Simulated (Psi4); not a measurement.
# S2F2 (Difluorodisulfane) at DSD-PBEP86/6-311+G(d,p) (density fitting for correlation), part 2 of 2

Psi4 1.11. The steps go on from the part before.

**3. The doublet cation at the same level**

The input, run.py:

```python
import psi4

psi4.set_memory('1600 MB')
psi4.set_num_threads(1)
psi4.set_output_file('run.log', False)

m = psi4.geometry("""
1 2
F     -1.783750    -0.199930    -0.621590
S     -0.467670     0.764150    -0.632370
S      1.044990    -0.276390    -0.184720
F      1.206410    -0.287820     1.438680
symmetry c1
""")

options = {'basis': '6-311+G**', 'reference': 'uks', 'puream': True, 'e_convergence': 1e-09, 'd_convergence': 1e-08, 'scf_type': 'pk', 'dft_radial_points': 99, 'dft_spherical_points': 590, 'num_frozen_docc': 12, 'maxiter': 100}
psi4.set_options(options)

energy_value = psi4.energy("dsd-pbep86", molecule=m)
print(f'dsd-pbep86 energy: {energy_value:.10f} Eh')
```

The run is started by

```console
$ python run.py
```

run.log:

```text
h
    h
    h

    -----------------------------------------------------------------------

    Memory:     1.5 GiB
    Threads:    1
                ecpint, einsums, f̶o̶r̶t̶e̶, gauxc, gcp, g̶d̶m̶a̶, geometric, g̶p̶u̶_̶d̶f̶c̶c̶,
                i̶n̶t̶e̶g̶r̶a̶t̶o̶r̶x̶x̶, i̶p̶i̶, libefp, m̶d̶i̶, m̶p̶2̶d̶, m̶r̶c̶c̶, ooo,
                o̶p̶e̶n̶f̶e̶r̶m̶i̶o̶n̶p̶s̶i̶4̶, pcmsolver, p̶s̶i̶4̶f̶o̶c̶k̶c̶i̶, p̶s̶i̶x̶a̶s̶,
                p̶y̶e̶i̶n̶s̶u̶m̶s̶, r̶e̶s̶p̶, s̶i̶m̶i̶n̶t̶, s̶n̶s̶m̶p̶2̶,
                v̶2̶r̶d̶m̶_̶c̶a̶s̶s̶c̶f̶

   => Loading Basis Set <=

    Name: 6-311+G**
    Role: ORBITAL
    Keyword: BASIS

         ---------------------------------------------------------
                                   SCF
                              UKS Reference
                        1 Threads,   1525 MiB Core
         ---------------------------------------------------------

  ==> Geometry <==

    Molecular point group: c1
    Full point group: C1

    Geometry (in Angstrom), charge = 1, multiplicity = 2:

       Center              X                  Y                   Z               Mass
    ------------   -----------------  -----------------  -----------------  -----------------
         F           -1.857219769958    -0.262007372986    -0.517601813373    18.998403162730
         S           -0.541139769958     0.702072627014    -0.528381813373    31.972071174400
         S            0.971520230042    -0.338467372986    -0.080731813373    31.972071174400
         F            1.132940230042    -0.349897372986     1.542668186627    18.998403162730

  Running in c1 symmetry.

  Rotational constants: A =      0.37924  B =      0.09241  C =      0.08556 [cm^-1]
  Rotational constants: A =  11369.40702  B =   2770.44703  C =   2565.10315 [MHz]
  Nuclear repulsion =  230.128319113788450

  Charge       = 1
  Multiplicity = 2
  Electrons    = 49
  Nalpha       = 25
  Nbeta        = 24

  ==> Algorithm <==

  SCF Algorithm Type is PK.
  DIIS enabled.
  MOM disabled.
  Fractional occupation disabled.
  Guess Type is SAD.
  Energy threshold   = 1.00e-09
  Density threshold  = 1.00e-08
  Integral threshold = 1.00e-12

  ==> Primary Basis <==

  Basis Set: 6-311+G**
    Blend: 6-311+G**
    Number of shells: 48
    Number of basis functions: 104
    Number of Cartesian functions: 108
    Spherical Harmonics?: true
    Max angular momentum: 2

  ==> DFT Potential <==

   => LibXC <=

    Version 7.1.2

   => Composite Functional: DSD-PBEP86 <=

    DSD-PBEP86 SCS Double Hybrid XC Functional (not dispersion corrected)

    Deriv               =              1
    GGA                 =           TRUE
    Meta                =          FALSE

    Exchange Hybrid     =           TRUE
    MP2 Hybrid          =           TRUE

   => Exchange Functionals <=

    0.2800     XC_GGA_X_PBE

   => Exact (HF) Exchange <=

    0.7200               HF

   => Correlation Functionals <=

    0.4400     XC_GGA_C_P86

   => MP2 Correlation <=

    MP2 SCS Hybrid      =           TRUE
    MP2 OS Alpha        =       0.510000
    MP2 SS Alpha        =       0.360000

   => LibXC Density Thresholds  <==

    XC_GGA_C_P86:  1.00E-15
    XC_GGA_X_PBE:  1.00E-15

   => Molecular Quadrature <=

    Radial Scheme          =       TREUTLER
    Pruning Scheme         =           NONE
    Nuclear Scheme         =       TREUTLER

    Blocking Scheme        =         OCTREE
    BS radius alpha        =              1
    Pruning alpha          =              1
    Radial Points          =             99
    Spherical Points       =            590
    Total Points           =         227371
    Total Blocks           =           1746
    Max Points             =            256
    Max Functions          =             92
    Weights Tolerance      =       1.00E-15

  ==> Integral Setup <==

  Using in-core PK algorithm.
   Calculation information:
      Number of atoms:                   4
      Number of AO shells:              48
      Number of primitives:             88
      Number of atomic orbitals:       108
      Number of basis functions:       104

      Integral cutoff                 1.00e-12
      Number of threads:                 1

  Performing in-core PK
  Using 29817060 doubles for integral storage.
  We computed 528401 shell quartets total.
  Whereas there are 692076 unique shell quartets.

  ==> DiskJK: Disk-Based J/K Matrices <==

    J tasked:                  Yes
    K tasked:                  Yes
    wK tasked:                  No
    Memory [MiB]:              892
    Schwarz Cutoff:          1E-12

  Cached 50.0% of DFT collocation blocks in 0.232 [GiB].

  Minimum eigenvalue in the overlap matrix is 1.0516881574E-03.
  Reciprocal condition number of the overlap matrix is 1.7262210756E-04.
    Using symmetric orthogonalization.

  ==> Pre-Iterations <==

  SCF Guess: Superposition of Atomic Densities via on-the-fly atomic UHF (no occupation information).

   -------------------------
    Irrep   Nso     Nmo
   -------------------------
     A        104     104
   -------------------------
    Total     104     104
   -------------------------

  ==> Iterations <==

                        Total Energy        Delta E     RMS |[F,P]|

   @UKS iter SAD:  -994.56435124810594   -9.94564e+02   0.00000e+00
   @UKS iter   1:  -994.25511413611832    3.09237e-01   5.01710e-03 ADIIS/DIIS
   @UKS iter   2:  -994.29123345757262   -3.61193e-02   4.71865e-03 ADIIS/DIIS
   @UKS iter   3:  -994.37011908213242   -7.88856e-02   9.70227e-04 ADIIS/DIIS
   @UKS iter   4:  -994.37420427285929   -4.08519e-03   1.93033e-04 ADIIS/DIIS
   @UKS iter   5:  -994.37493328540791   -7.29013e-04   8.23880e-05 DIIS
   @UKS iter   6:  -994.37512236743066   -1.89082e-04   3.58735e-05 DIIS
   @UKS iter   7:  -994.37517270587739   -5.03384e-05   1.56112e-05 DIIS
   @UKS iter   8:  -994.37518669158555   -1.39857e-05   9.42091e-06 DIIS
   @UKS iter   9:  -994.37519320427305   -6.51269e-06   5.09157e-06 DIIS
   @UKS iter  10:  -994.37519548676107   -2.28249e-06   1.98624e-06 DIIS
   @UKS iter  11:  -994.37519572984115   -2.43080e-07   7.69568e-07 DIIS
   @UKS iter  12:  -994.37519574216037   -1.23192e-08   4.97098e-07 DIIS
   @UKS iter  13:  -994.37519574466046   -2.50009e-09   1.96030e-07 DIIS
   @UKS iter  14:  -994.37519574537316   -7.12703e-10   1.23427e-07 DIIS
   @UKS iter  15:  -994.37519574580551   -4.32351e-10   6.89289e-08 DIIS
   @UKS iter  16:  -994.37519574595933   -1.53818e-10   2.50445e-08 DIIS
   @UKS iter  17:  -994.37519574598468   -2.53522e-11   9.42561e-09 DIIS
  Energy and wave function converged.

  ==> Post-Iterations <==

   Electrons on quadrature grid:
      Nalpha   =   25.0000000921 ; deviation = 9.212e-08
      Nbeta    =   24.0000000588 ; deviation = 5.881e-08
      Ntotal   =   49.0000001509 ; deviation = 1.509e-07

   @Spin Contamination Metric:   4.901284715E-02
   @S^2 Expected:                7.500000000E-01
   @S^2 Observed:                7.990128472E-01
   @S   Expected:                5.000000000E-01
   @S   Observed:                5.000000000E-01

    Orbital Energies [Eh]
    ---------------------

    Alpha Occupied:

       1A    -91.316642     2A    -91.316638     3A    -26.037078
       4A    -26.037076     5A     -9.043891     6A     -9.043558
       7A     -6.822803     8A     -6.822456     9A     -6.816621
      10A     -6.816455    11A     -6.814633    12A     -6.814180
      13A     -1.765692    14A     -1.760494    15A     -1.354845
      16A     -1.121409    17A     -0.960280    18A     -0.910466
      19A     -0.908270    20A     -0.883204    21A     -0.879550
      22A     -0.847423    23A     -0.745934    24A     -0.705593
      25A     -0.691692

    Alpha Virtual:

      26A     -0.252034    27A     -0.230783    28A     -0.187960
      29A     -0.120818    30A     -0.079448    31A     -0.072486
      32A     -0.061956    33A     -0.053868    34A     -0.023856
      35A     -0.022462    36A      0.004820    37A      0.068448
      38A      0.085727    39A      0.107385    40A      0.128009
      41A      0.146494    42A      0.156112    43A      0.157799
      44A      0.161087    45A      0.166630    46A      0.178688
      47A      0.180216    48A      0.209099    49A      0.258667
      50A      0.265375    51A      0.415591    52A      0.435746
      53A      0.497174    54A      0.509095    55A      0.549506
      56A      0.591403    57A      0.619708    58A      0.734265
      59A      0.748110    60A      0.819531    61A      0.824038
      62A      1.088422    63A      1.233018    64A      1.263973
      65A      1.273209    66A      1.288126    67A      1.323708
      68A      1.343473    69A      1.491253    70A      1.494008
      71A      1.605286    72A      1.638623    73A      1.684930
      74A      1.710145    75A      1.848490    76A      1.896367
      77A      3.769876    78A      3.771235    79A      3.772033
      80A      3.772910    81A      3.786068    82A      3.788548
      83A      3.793492    84A      3.813065    85A      4.065935
      86A      4.078629    87A      6.400143    88A      6.415866
      89A      6.423367    90A      6.432068    91A      6.459667
      92A      6.460190    93A      7.813126    94A      7.920077
      95A     17.581258    96A     17.582515    97A     17.613190
      98A     17.646623    99A     17.662547   100A     17.749242
     101A     67.755340   102A     67.764205   103A    190.694362
     104A    190.808613

    Beta Occupied:

       1A    -91.312177     2A    -91.312173     3A    -26.031960
       4A    -26.031958     5A     -9.039347     6A     -9.039020
       7A     -6.817187     8A     -6.816829     9A     -6.813041
      10A     -6.812477    11A     -6.802355    12A     -6.802324
      13A     -1.750929    14A     -1.745931    15A     -1.324304
      16A     -1.084328    17A     -0.940130    18A     -0.892494
      19A     -0.886273    20A     -0.861104    21A     -0.859085
      22A     -0.813650    23A     -0.734747    24A     -0.641079

    Beta Virtual:

      25A     -0.416930    26A     -0.228369    27A     -0.212523
      28A     -0.166815    29A     -0.117995    30A     -0.076961
      31A     -0.069294    32A     -0.059997    33A     -0.050551
      34A     -0.021653    35A     -0.021651    36A      0.007492
      37A      0.074592    38A      0.087299    39A      0.114263
      40A      0.131190    41A      0.148921    42A      0.160342
      43A      0.161063    44A      0.164427    45A      0.171471
      46A      0.183910    47A      0.191670    48A      0.216858
      49A      0.261351    50A      0.267692    51A      0.438726
      52A      0.450051    53A      0.523995    54A      0.524989
      55A      0.575484    56A      0.622591    57A      0.623790
      58A      0.762001    59A      0.768918    60A      0.835861
      61A      0.842459    62A      1.102554    63A      1.241104
      64A      1.267494    65A      1.284271    66A      1.290507
      67A      1.326641    68A      1.349892    69A      1.515011
      70A      1.516401    71A      1.617906    72A      1.645349
      73A      1.693300    74A      1.713030    75A      1.852774
      76A      1.901815    77A      3.780199    78A      3.780501
      79A      3.781235    80A      3.783367    81A      3.794120
      82A      3.799896    83A      3.802158    84A      3.819838
      85A      4.075973    86A      4.088656    87A      6.410266
      88A      6.421413    89A      6.436601    90A      6.438331
      91A      6.463944    92A      6.466935    93A      7.820281
      94A      7.927187    95A     17.596874    96A     17.597003
      97A     17.615556    98A     17.650902    99A     17.665044
     100A     17.751209   101A     67.758448   102A     67.767315
     103A    190.697379   104A    190.811629

    Final Occupation by Irrep:
              A
    DOCC [    24 ]
    SOCC [     1 ]
    NA   [    25 ]
    NB   [    24 ]

  @UKS Final Energy:  -994.37519574598468

   => Energetics <=

    Nuclear Repulsion Energy =            230.1283191137884501
    One-Electron Energy =               -1821.1068125227670862
    Two-Electron Energy =                 617.0118233482918413
    DFT Exchange-Correlation Energy =     -20.4085256852978141
    Empirical Dispersion Energy =           0.0000000000000000
    VV10 Nonlocal Energy =                  0.0000000000000000
    Total Energy =                       -994.3751957459846835

  UHF NO Occupations:
  HONO-2 :   23  A 1.9987012
  HONO-1 :   24  A 1.9787469
  HONO-0 :   25  A 1.0000000
  LUNO+0 :   26  A 0.0212531
  LUNO+1 :   27  A 0.0012988
  LUNO+2 :   28  A 0.0007675
  LUNO+3 :   29  A 0.0006211

Computation Completed

Properties will be evaluated at   0.000000,   0.000000,   0.000000 [a0]

Properties computed using the SCF density matrix

 Multipole Moments:

 ------------------------------------------------------------------------------------
     Multipole            Electronic (a.u.)      Nuclear  (a.u.)        Total (a.u.)
 ------------------------------------------------------------------------------------

 L = 1.  Multiply by 2.5417464519 to convert [e a0] to [Debye]
 Dipole X            :         -0.1754765            0.6946095            0.5191329
 Dipole Y            :         -0.1482727            0.5868381            0.4385654
 Dipole Z            :          0.2483799           -0.9830746           -0.7346947
 Magnitude           :                                                    1.0008071

 ------------------------------------------------------------------------------------

	total time  =         21 seconds =       0.35 minutes

   => Loading Basis Set <=

    Name: (6-311+G** AUX)
    Role: RIFIT
    Keyword: DF_BASIS_MP2

	 --------------------------------------------------------
	                          DF-MP2
	      2nd-Order Density-Fitted Moller-Plesset Theory
	              UMP2 Wavefunction,   1 Threads

	 --------------------------------------------------------

	 --------------------------------------------------------
	                 NBF =   104, NAUX =   506
	 --------------------------------------------------------
	   CLASS    FOCC     OCC    AOCC    AVIR     VIR    FVIR
	   ALPHA      12      25      13      79      79       0
	    BETA      12      24      12      80      80       0
	 --------------------------------------------------------

	-----------------------------------------------------------
	 ==================> DF-MP2 Energies <====================
	-----------------------------------------------------------
	 Reference Energy          =    -994.3751957459846835 [Eh]
	 Singles Energy            =      -0.0000000000000000 [Eh]
	 Same-Spin Energy          =      -0.2081688379770306 [Eh]
	 Opposite-Spin Energy      =      -0.5596064128226790 [Eh]
	 Correlation Energy        =      -0.7677752507997095 [Eh]
	 Total Energy              =    -995.1429709967843564 [Eh]
	-----------------------------------------------------------
	 ================> DF-SCS-MP2 Energies <==================
	-----------------------------------------------------------
	 SCS Same-Spin Scale       =       0.3600000000000000 [-]
	 SCS Opposite-Spin Scale   =       0.5100000000000000 [-]
	 SCS Same-Spin Energy      =      -0.0749407816717310 [Eh]
	 SCS Opposite-Spin Energy  =      -0.2853992705395663 [Eh]
	 SCS Correlation Energy    =      -0.7409173080462250 [Eh]
	 SCS Total Energy          =    -995.1161130540309614 [Eh]
	-----------------------------------------------------------

    DSD-PBEP86 Energy Summary
    -------------------------
    DFT Reference Energy                  =  -994.3751957459846835
    Scaled MP2 Correlation                =    -0.3603400522112973
    @Final double-hybrid DFT total energy =  -994.7355357981959969

	total time  =          1 seconds =       0.02 minutes
```

Standard output:

```text
dsd-pbep86 energy: -994.7355357982 Eh
```

It took 24 s on 1 thread of Intel Xeon Platinum 8259CL at 2.50GHz (Skylake/Cascade Lake), shared host; peak memory 0.68 GiB.

**4. What came out**

The summary covers parts 1 to 2.

Level: DSD-PBEP86/6-311+G** (density fitting for correlation), 12 core orbitals frozen.

```
                                                                quantity          value
                                              singlet S2F2: total energy  -995.14139 Eh
                         singlet S2F2: HOMO energy (SCF part's orbitals)      -10.77 eV
                         singlet S2F2: LUMO energy (SCF part's orbitals)        0.35 eV
                       singlet S2F2: HOMO–LUMO gap (SCF part's orbitals)       11.12 eV
                                            doublet cation: total energy  -994.73554 Eh
doublet cation: HOMO energy (SCF part's orbitals) (highest over α and β)      -17.44 eV
 doublet cation: LUMO energy (SCF part's orbitals) (lowest over α and β)      -11.35 eV
                                                    doublet cation: ⟨S²⟩          0.799
                      vertical ionisation energy (to the doublet cation)      11.044 eV
```

In words: The vertical ionisation energy comes to 11.04 eV (1066 kJ/mol). −ε(HOMO) before ionisation, 10.77 eV, is 0.28 eV below this ionisation energy.
